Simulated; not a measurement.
C4H5F can be A, `C=C1CC1F`, or B, `FC1=CCC1`.

Computed with an electronic-structure code on PBE0-D4/def2-TZVP structures; ΔE is electronic, products minus reactants. CCSD(T)/CBS adds triple-zeta CCSD(T) − MP2 to the extrapolated MP2 energy (def2 sets, frozen cores). Functionals use def2-TZVPP. B3LYP here is the variant with VWN-RPA as its local correlation; programs differ in this.

A:

```xyz
10

C    -1.354   -0.073   -1.008
C    -0.314   -0.068   -0.206
C     1.057   -0.510    0.082
C     0.335    0.473    0.975
F     0.750    1.774    0.974
H    -2.219    0.551   -0.807
H    -1.378   -0.692   -1.899
H     1.844   -0.104   -0.548
H     1.249   -1.506    0.468
H     0.030    0.156    1.968
```

B:

Z-matrix (Å, degrees):
```
C
C 1 1.562
C 1 1.515 2 87.5
H 1 1.093 2 113.9 3 116.8
H 1 1.092 2 113.9 3 -116.9
C 2 1.490 1 83.6 3 -0.0
H 2 1.092 1 115.1 3 -115.7
H 2 1.092 1 115.0 3 115.6
H 3 1.080 1 133.6 2 -180.0
F 6 1.323 2 128.7 1 -180.0
```

Task: Which isomer does CCSD(T)/CBS put lower? Give the gap. (An estimate is asked.)

Result: the program gave: B, by 64.8 kJ/mol.

Task: Give E(B) − E(A) in kJ/mol with LDA (SPW92), r2SCAN-D4, PBE-D4, B3LYP-D4, CCSD/def2-TZVPP, B3LYP, HF/def2-TZVPP. (Best estimate.)

Result: the program gave: LDA (SPW92) -66.0, r2SCAN-D4 -55.8, PBE-D4 -58.9, B3LYP-D4 -53.0, CCSD/def2-TZVPP -63.7, B3LYP -51.5, HF/def2-TZVPP -56.2. None reverses the order clearly.

Task: Does the order hold for the free energy at 298.15 K (harmonic terms from PBE0-D4)? (Estimate.)

Result: Computed: Yes: G(B) − G(A) = -58.6 kJ/mol.

Largest T1 diagnostic: 0.011.

At CCSD(T), def2-SVP lies +3.8 kJ/mol from the extrapolated value and def2-TZVPP −0.4 kJ/mol. From PBE to PBE0 (25 % exact exchange), in def2-TZVPP and without D4, E(B) − E(A) moves by −3.9 kJ/mol.

Wall times of runs on species here (10 atoms): PBE0-D4/def2-TZVPP single point (2 runs), 3.8 to 6 s each; PBE-D4/def2-TZVPP single point (2 runs), 4.1 to 6.5 s each; r2SCAN-D4/def2-TZVPP single point (2 runs), 7 to 11 s each; CCSD(T)/def2-SVP single point (2 runs), 8 to 11 s each; CCSD(T)/def2-TZVPP single point (2 runs), 2 to 4.5 min each; PBE0-D4/def2-TZVP vibrational analysis (2 runs), 4.7 to 5 min each. They ran on 2 threads of Intel Xeon Platinum 8259CL (where recorded). Some hosts were shared, and the program was a development build.
